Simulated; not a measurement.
Input file:

```yaml
crystal:
  periodic: [false, false, false]
  atoms:
    - {symbol: Ga, position_ang: [0.000000, 0.000000, 0.000000]}
    - {symbol: Na, position_ang: [0.000000, 0.000000, 3.796000]}
basis:
  gaussian: {orbitals: def2-TZVPP}
total_charge: 1
magnetization: {spin_polarized: false, initial_magnetization: 3}
correlation: {method: fci, electrons: all, diis_vectors: 2}
scf: {lower_state_search: light}
```

```sh
$ dft run in.yaml --threads 1 --pin off --events-out ev --progress --plain --max-ram 2393MiB
```

What does the program do with this input?

Refused. The settings were drawn as a stress test.
```
Error: "diis_vectors" apply only to coupled cluster; leave them out
```

Time and hardware: the calculation behind this (2 atoms in its input) lasted 0.03 s of wall time on one thread of Arm Neoverse V1. The host was shared with other jobs. The program was a development build.
